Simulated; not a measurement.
The input, for the program:

```yaml
crystal:
  periodic: [false, false, false]
  atoms:
    - {symbol: C, position_ang: [0.000000, 0.000000, 0.096529]}
    - {symbol: H, position_ang: [0.000000, 1.204255, -1.577433]}
    - {symbol: H, position_ang: [0.000000, 0.000000, 2.004620]}
    - {symbol: H, position_ang: [0.000000, -1.204255, -1.577433]}
basis:
  gaussian: {orbitals: def2-mTZVP, point_charges: [{charge: 0.50, position_ang: [4.631, -0.031, 0.146]}]}
total_charge: 1
magnetization: {spin_polarized: true, initial_magnetization: 2}
hamiltonian: {pseudopotentials: {relativity: none}}
correlation: {method: ccsdt, electrons: outside_noble_gas}
output: {forces: true}
```

```sh
$ dft run in.yaml --threads 1 --pin off --events-out ev --progress --plain --max-ram 2393MiB
```

Output:

```
498 factors; integrals over basis functions are off by at most 2.0e-7 eV
mean field evaluation 1: about -1050.4781 eV, gradient 1.8e1 eV
mean field evaluation 2: about -1050.4795 eV, gradient 1.8e1 eV
mean field evaluation 4: about -1053.3838 eV, gradient 3.0e0 eV
mean field evaluation 8: about -1052.8937 eV, gradient 7.3e-1 eV
mean field evaluation 16: about -1055.5352 eV, gradient 5.5e-5 eV
mean field evaluation 32: about -1055.5352 eV, gradient 1.1e-3 eV
mean field evaluation 64: about -1052.9263 eV, gradient 8.7e-2 eV
mean field evaluation 96: about -1055.3100 eV, gradient 5.8e-2 eV
mean field evaluation 128: about -1054.6400 eV, gradient 1.3e-1 eV
mean field evaluation 160: about -1055.3100 eV, gradient 4.1e-2 eV
...
cycle  38  -2.87551549 eV  change   -3.3e-6 eV  update   1.2e-6
cycle  39  -2.87551663 eV  change   -1.1e-6 eV  update   7.9e-7
cycle  40  -2.87551720 eV  change   -5.7e-7 eV  update   5.8e-7
cycle  41  -2.87551779 eV  change   -5.9e-7 eV  update   4.2e-7
cycle  42  -2.87551781 eV  change   -1.8e-8 eV  update   2.9e-7
cycle  43  -2.87551823 eV  change   -4.3e-7 eV  update   2.2e-7
cycle  44  -2.87551861 eV  change   -3.8e-7 eV  update   1.8e-7
cycle  45  -2.87551904 eV  change   -4.3e-7 eV  update   1.5e-7
cycle  46  -2.87551933 eV  change   -2.9e-7 eV  update   1.2e-7
cycle  47  -2.87551941 eV  change   -8.1e-8 eV  update   1.0e-7
the calculation of the forces begins
Total energy: -1058.41074847 eV, -38.8958775898 hartree
Atom 0 at     0.000000     0.000000     0.096529 Å, force    -0.103350     0.001941    -0.530001 eV/Å
Atom 1 at     0.000000     1.204255    -1.577433 Å, force    -0.045840    -0.795472     1.518099 eV/Å
Atom 2 at     0.000000     0.000000     2.004620 Å, force    -0.062379     0.000196    -2.515307 eV/Å
Atom 3 at     0.000000    -1.204255    -1.577433 Å, force    -0.046572     0.794873     1.516749 eV/Å
Dipole moment:    -0.023379     0.000620    -0.037416 e Å
```

Forces (eV/Å):
```
C   -0.103  0.002 -0.530
H   -0.046 -0.795  1.518
H   -0.062  0.000 -2.515
H   -0.047  0.795  1.517
```

Ran on 1 thread of Arm Neoverse V1, shared host: 21 s wall, 0.18 GiB peak host memory.
